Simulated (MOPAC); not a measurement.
# C3H6O (cyclopropanol): PM6-DH+

Aim: the adiabatic ionisation energy of C3H6O (cyclopropanol) at PM6-DH+, from 2 runs. 

The calculation is run with MOPAC 23.2.5.

10 further runs of the same task are left out: 1 that didn't finish, 9 set aside as unsound or not needed.

## Step 1: Starting point

The species is C3H6O (10 atoms), meant as a singlet with charge 0. SMILES: `OC1CC1`. All atoms were displaced at random from a relaxed shape. The run starts from this shape.

Bond lengths: O1–C2 1.380 Å, C2–C3 1.506 Å, C2–C4 1.489 Å, C3–C4 1.510 Å, O1–H5 0.962 Å, C2–H6 1.083 Å, C3–H7 1.072 Å, C3–H8 1.064 Å, C4–H9 1.086 Å, C4–H10 1.067 Å. Some angles: O1–C2–C3 120.1°, O1–C2–C4 117.4°, C3–C2–C4 60.5°, C2–C3–C4 59.2°, C2–C4–C3 60.3°, O1–C2–H6 113.8°, C3–C2–H6 117.0°, C4–C2–H6 117.9°, C2–O1–H5 109.6°, C2–C3–H7 118.7°.

## Step 2: A geometry optimisation at PM6-DH+

The input, c3h6o.mop:

```
DISP GRADIENTS CYCLES=300 PRECISE GNORM=0.01 PM6-DH+ AUX(PRECISION=6) THREADS=1
job C3H6O
OC1CC1
O     -0.663683     1.036907    -1.213861
C     -0.549253     0.375121    -0.008881
C      0.193782    -0.932369     0.068149
C      0.797558     0.334164     0.624970
H     -1.259085     0.551492    -1.792366
H     -1.410297     0.490277     0.637001
H     -0.166548    -1.689792     0.735585
H      0.605804    -1.330469    -0.828514
H      0.872195     0.415105     1.704875
H      1.616888     0.757109     0.088856
```

Started as:

```
$ mopac c3h6o.mop
```

c3h6o.out:

```text
MOPAC v23.2.5
PM6-DH+ CALCULATION RESULTS
[...]
 *  GNORM      - EXIT WHEN GRADIENT NORM DROPS BELOW 0.010
[...]
           Empirical Formula: C3 H6 O  =    10 atoms
      MOLECULAR POINT GROUP   :   C1
[...]
 CYCLE:     1 TIME:   0.000 TIME LEFT:  2.00D  GRAD.:    56.516 HEAT: -25.94287
[...]
 CYCLE:    60 TIME:   0.000 TIME LEFT:  2.00D  GRAD.:     0.007 HEAT: -31.23350
[...]
     SCF FIELD WAS ACHIEVED
[...]
                              SUM =        -31.23350 KCAL/MOL = FINAL HEAT OF FORMATION
          TOTAL ENERGY            =       -739.92943 EV
          ELECTRONIC ENERGY       =      -2366.10527 EV
          CORE-CORE REPULSION     =       1626.17584 EV
          COSMO AREA              =         98.84 SQUARE ANGSTROMS
          COSMO VOLUME            =         82.53 CUBIC ANGSTROMS
          GRADIENT NORM           =          0.00744          =       0.00235 PER ATOM
          IONIZATION POTENTIAL    =         10.187155 EV
          HOMO LUMO ENERGIES (EV) =        -10.187  2.318
          NO. OF FILLED LEVELS    =         12
          MOLECULAR WEIGHT        =         58.0798         POINT GROUP:  Cs
[...]
                             CARTESIAN COORDINATES
   1    O       -0.885162855     0.984922234    -1.181259235
   2    C       -0.598147794     0.373044280     0.044067018
   3    C        0.144530159    -0.950638747     0.083923290
   4    C        0.829363130     0.321403900     0.558692804
   5    H       -0.172585748     0.847034297    -1.839584503
   6    H       -1.452812337     0.592617022     0.688615897
   7    H       -0.142846220    -1.709940483     0.807162181
   8    H        0.472143861    -1.422982041    -0.838289595
   9    H        1.027216472     0.463445575     1.618350893
  10    H        1.639281251     0.744952809    -0.029151144
           Empirical Formula: C3 H6 O  =    10 atoms
[...]
              NET ATOMIC CHARGES AND DIPOLE CONTRIBUTIONS
  ATOM NO.   TYPE          CHARGE      No. of ELECS.   s-Pop       p-Pop
    1          O          -0.516715        6.5167     1.80935     4.70737
    2          C           0.182004        3.8180     1.07572     2.74228
    3          C          -0.404912        4.4049     1.09092     3.31399
    4          C          -0.404916        4.4049     1.09092     3.31399
    5          H           0.312969        0.6870     0.68703
    6          H           0.160574        0.8394     0.83943
    7          H           0.169226        0.8308     0.83077
    8          H           0.166272        0.8337     0.83373
    9          H           0.169225        0.8308     0.83077
   10          H           0.166273        0.8337     0.83373
 DIPOLE           X         Y         Z       TOTAL
 POINT-CHG.     0.805    -0.719     0.765     1.323
 HYBRID         0.486    -0.110    -0.405     0.642
 SUM            1.291    -0.829     0.360     1.576
[...]
 * JOB ENDED NORMALLY *
[...]
```

Run time: 0.16 s. Hardware: 1 thread of AMD EPYC 9R14 (Zen 4), shared host.

Steps, from the record of the run:

| step | energy from the first frame kept (eV) | largest force (eV/Å) |
| --- | --- | --- |
| 0 | 0.0000 | 1.3802 |
| 3 | -0.0705 | 1.2844 |
| 6 | -0.1052 | 0.4260 |
| 9 | -0.1126 | 0.1837 |
| 12 | -0.1157 | 0.0747 |
| 15 | -0.1168 | 0.0411 |
| 18 | -0.1173 | 0.0245 |
| 21 | -0.1175 | 0.0219 |
| 24 | -0.1182 | 0.0631 |
| 27 | -0.1220 | 0.1054 |
| 30 | -0.1280 | 0.1491 |
| 33 | -0.1439 | 0.3315 |
| 36 | -0.1804 | 0.3784 |
| 39 | -0.2112 | 0.2426 |
| 42 | -0.2249 | 0.1535 |
| 45 | -0.2283 | 0.0454 |
| 48 | -0.2293 | 0.0178 |
| 51 | -0.2294 | 0.0058 |
| 54 | -0.2294 | 0.0018 |
| 57 | -0.2294 | 0.0004 |
| 59 | -0.2294 | 0.0001 |

After the run. Bond lengths: O1–C2 1.399 Å, C2–C3 1.518 Å, C2–C4 1.518 Å, C3–C4 1.521 Å, O1–H5 0.980 Å, C2–H6 1.093 Å, C3–H7 1.087 Å, C3–H8 1.087 Å, C4–H9 1.087 Å, C4–H10 1.087 Å. Some angles: O1–C2–C3 120.3°, O1–C2–C4 120.3°, C3–C2–C4 60.1°, C2–C3–C4 59.9°, C2–C4–C3 59.9°, O1–C2–H6 105.6°, C3–C2–H6 122.8°, C4–C2–H6 122.8°, C2–O1–H5 112.2°, C2–C3–H7 119.8°.

## Step 3: The doublet cation: a geometry optimisation at PM6-DH+

The input, calc.mop:

```
PM6-DH+ DISP CHARGE=1 CYCLES=300 DOUBLET UHF GNORM=0.05 AUX(PRECISION=6) T=10M THREADS=1
C3H6O

O -0.885163 1 0.984922 1 -1.181259 1
C -0.598148 1 0.373044 1 0.044067 1
C 0.144530 1 -0.950639 1 0.083923 1
C 0.829363 1 0.321404 1 0.558693 1
H -0.172586 1 0.847034 1 -1.839585 1
H -1.452812 1 0.592617 1 0.688616 1
H -0.142846 1 -1.709940 1 0.807162 1
H 0.472144 1 -1.422982 1 -0.838290 1
H 1.027216 1 0.463446 1 1.618351 1
H 1.639281 1 0.744953 1 -0.029151 1
```

Started as:

```
$ mopac calc.mop
```

calc.out (excerpt; [...] marks lines left out):

```text
MOPAC v23.2.5
PM6-DH+ CALCULATION RESULTS
[...]
 *  GNORM      - EXIT WHEN GRADIENT NORM DROPS BELOW 0.050
[...]
           Empirical Formula: C3 H6 O  =    10 atoms
      MOLECULAR POINT GROUP   :   Cs
[...]
 CYCLE:     1 TIME:   0.000 TIME LEFT: 10.00M  GRAD.:   128.742 HEAT:  194.0105
[...]
 CYCLE:   135 TIME:   0.000 TIME LEFT:  9.99M  GRAD.:     0.030 HEAT:  169.1612
[...]
     SCF FIELD WAS ACHIEVED
[...]
                              SUM =        169.16125 KCAL/MOL = FINAL HEAT OF FORMATION
          TOTAL ENERGY            =       -731.23596 EV
          ELECTRONIC ENERGY       =      -2272.48897 EV
          CORE-CORE REPULSION     =       1541.25301 EV
          COSMO AREA              =        103.04 SQUARE ANGSTROMS
          COSMO VOLUME            =         86.02 CUBIC ANGSTROMS
          GRADIENT NORM           =          0.02979          =       0.00942 PER ATOM
          IONIZATION POTENTIAL    =         14.404945 EV
          ALPHA SOMO LUMO (EV)    =        -14.405 -7.077
          BETA  SOMO LUMO (EV)    =        -17.910 -7.037
          NO. OF ALPHA ELECTRONS  =         12
          NO. OF BETA  ELECTRONS  =         11
          MOLECULAR WEIGHT        =         58.0798         POINT GROUP:  C1
[...]
                             CARTESIAN COORDINATES
[...]
              NET ATOMIC CHARGES AND DIPOLE CONTRIBUTIONS
  ATOM NO.   TYPE          CHARGE      No. of ELECS.   s-Pop       p-Pop
    1          O          -0.197603        6.1976     1.79672     4.40089
    2          C           0.435421        3.5646     1.19890     2.36568
    3          C          -0.264074        4.2641     1.14402     3.12005
    4          C          -0.445861        4.4459     1.09749     3.34837
    5          H           0.371296        0.6287     0.62870
    6          H           0.229941        0.7701     0.77006
    7          H           0.171277        0.8287     0.82872
    8          H           0.190022        0.8100     0.80998
    9          H           0.243245        0.7568     0.75675
   10          H           0.266336        0.7337     0.73366
 DIPOLE           X         Y         Z       TOTAL
 POINT-CHG.     0.024     1.301    -1.022     1.655
 HYBRID         0.228     0.692    -0.296     0.787
 SUM            0.252     1.993    -1.318     2.403
[...]
                    (S**2)  =    0.754098
[...]
 * JOB ENDED NORMALLY *
[...]
```

Wall time 0.36 s (1 thread of AMD EPYC 9R14 (Zen 4), shared host).

The path in brief:

```
step  energy from the first frame kept (eV)  largest force (eV/Å)
   0                                 0.0000                3.7305
   6                                -0.4071                0.4050
  12                                -0.4146                0.0877
  18                                -0.4840                2.1292
  24                                -0.8021                0.4696
  30                                -1.0124                0.2417
  36                                -1.0168                0.0246
  42                                -1.0176                0.0591
  48                                -1.0319                0.0771
  54                                -1.0468                0.1736
  60                                -1.0623                0.0769
  66                                -1.0692                0.1199
  72                                -1.0729                0.0691
  78                                -1.0755                0.1283
  84                                -1.0769                0.0485
  90                                -1.0774                0.0082
  96                                -1.0775                0.0030
 102                                -1.0775                0.0047
 108                                -1.0775                0.0023
 114                                -1.0775                0.0097
 120                                -1.0775                0.0029
 126                                -1.0775                0.0025
 132                                -1.0776                0.0015
 134                                -1.0776                0.0005
```

After the run. Bond lengths: O1–C2 1.283 Å, C2–C4 1.464 Å, C3–C4 1.475 Å, O1–H5 1.037 Å, C2–H6 1.118 Å, C3–H7 1.071 Å, C3–H8 1.077 Å, C4–H9 1.130 Å, C4–H10 1.141 Å. Some angles: O1–C2–C4 125.7°, C2–C4–C3 113.6°, O1–C2–H6 111.0°, C4–C2–H6 123.3°, C2–O1–H5 117.5°, C2–C4–H9 113.4°, C2–C4–H10 110.7°, C3–C4–H9 109.3°, C3–C4–H10 107.5°, C4–C3–H7 123.1°.

## Step 4: What came out

At PM6-DH+:

```
                                                               quantity           value
                                run 1, PM6-DH+: total energy at the end    -27.19191 Eh
                                          run 1, PM6-DH+: dipole moment          1.58 D
                                            run 1, PM6-DH+: HOMO energy       -10.19 eV
                                            run 1, PM6-DH+: LUMO energy         2.32 eV
                                          run 1, PM6-DH+: HOMO–LUMO gap        12.50 eV
                                      run 1, PM6-DH+: dispersion energy    -0.87 kJ/mol
                                      run 1, PM6-DH+: heat of formation  -31.2 kcal/mol
                                doublet cation: total energy at the end    -26.87243 Eh
                             doublet cation: HOMO energy (over α and β)       -14.40 eV
                             doublet cation: LUMO energy (over α and β)        -7.08 eV
                                      doublet cation: dispersion energy    -1.21 kJ/mol
                                      doublet cation: heat of formation  169.2 kcal/mol
                                                   doublet cation: ⟨S²⟩           0.754
adiabatic ionisation energy (to the doublet cation, no zero-point term)        8.690 eV
```

**Reading.** The adiabatic ionisation energy (to the doublet cation, no zero-point term) is 8.69 eV (200 kcal/mol). The second species lost a bond as it relaxed, so this leads to another structure. The optimisation (run 1, PM6-DH+) took 59 steps and changed the energy by -0.229 eV. The optimisation (doublet cation) took 134 steps and changed the energy by -1.078 eV. Bonds broke or formed on the way.
